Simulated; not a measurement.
System: 2-fluoropropan-2-ylsilane, C3H9FSi (charge 0, singlet). 
Geometry from a B3LYP-D3(BJ)/def2-TZVP optimisation:
```
C
F 1 1.4314
C 1 1.5185 2 106.80
H 3 1.0904 1 111.15 2 -58.87
H 3 1.0918 4 108.40 1 121.55
H 3 1.0928 4 108.43 5 117.38
C 1 1.5185 2 106.80 3 120.26
H 7 1.0904 1 111.15 2 58.87
H 7 1.0918 8 108.40 1 -121.55
H 7 1.0928 8 108.43 9 -117.38
Si 1 1.9120 2 104.97 3 -119.87
H 11 1.4800 1 109.48 2 60.43
H 11 1.4800 12 110.16 1 120.45
H 11 1.4838 12 109.27 13 120.05
```


Quantity: enthalpy of formation at 298 K (from the atomisation energy, B3LYP-D3(BJ)/def2-TZVP harmonic zero-point and thermal terms from the program, and the atoms' enthalpies of formation in the G2/97 table, which holds older values for B and Si; no spin-orbit terms, and no core term in the frozen-core levels), in kJ/mol. Cores are frozen in the correlated levels unless marked. Open shells are spin-unrestricted. No spin-orbit coupling. Non-relativistic. The coupled-cluster limit lacks core correlation, which all-electron functionals hold. CBS marks a two-point X^-3 extrapolation of the correlation energy; Hartree-Fock from the larger set.

```json
[
 {"level": "r2SCAN/def2-TZVPD", "program": "unnamed code", "enthalpy of formation at 298 K (kJ/mol)": "-250.7", "minus last row": "4.4"},
 {"level": "r2SCAN-D4/def2-TZVPD", "program": "unnamed code + dftd4", "enthalpy of formation at 298 K (kJ/mol)": "-257.6", "minus last row": "-2.5"},
 {"level": "PBE0/STO-3G", "program": "unnamed code", "enthalpy of formation at 298 K (kJ/mol)": "-1390.2", "minus last row": "-1135.1"},
 {"level": "r2SCAN0/def2-TZVPD", "program": "unnamed code", "enthalpy of formation at 298 K (kJ/mol)": "-196.6", "minus last row": "58.5"},
 {"level": "HSE06-D3(BJ)/def2-TZVPD", "program": "unnamed code + dftd3", "enthalpy of formation at 298 K (kJ/mol)": "-253.3", "minus last row": "1.8"},
 {"level": "LC-wPBE/def2-TZVPD", "program": "unnamed code", "enthalpy of formation at 298 K (kJ/mol)": "-233.7", "minus last row": "21.4"},
 {"level": "MP2/STO-3G", "program": "unnamed code", "enthalpy of formation at 298 K (kJ/mol)": "-477.7", "minus last row": "-222.6"},
 {"level": "MP2/6-31G*", "program": "unnamed code", "enthalpy of formation at 298 K (kJ/mol)": "166.8", "minus last row": "421.9"},
 {"level": "MP2/cc-pV(D+d)Z", "program": "unnamed code", "enthalpy of formation at 298 K (kJ/mol)": "75.5", "minus last row": "330.6"},
 {"level": "MP2/cc-pV(Q+d)Z", "program": "unnamed code", "enthalpy of formation at 298 K (kJ/mol)": "-248.1", "minus last row": "7.0"},
 {"level": "RI-MP2/aug-cc-pV(Q+d)Z", "program": "unnamed code", "enthalpy of formation at 298 K (kJ/mol)": "-259.5", "minus last row": "-4.4"},
 {"level": "SCS-MP2/STO-3G", "program": "unnamed code", "enthalpy of formation at 298 K (kJ/mol)": "-523.4", "minus last row": "-268.3"},
 {"level": "SCS-MP2/cc-pV(D+d)Z", "program": "unnamed code", "enthalpy of formation at 298 K (kJ/mol)": "88.7", "minus last row": "343.8"},
 {"level": "CCSD(T)/cc-pVTZ", "program": "unnamed code", "enthalpy of formation at 298 K (kJ/mol)": "-131.5", "minus last row": "123.6"},
 {"level": "CCSD(T)/CBS(cc-pV(T+d)Z,cc-pV(Q+d)Z)", "program": "unnamed code", "enthalpy of formation at 298 K (kJ/mol)": "-255.1", "minus last row": "0.0"}
]
```
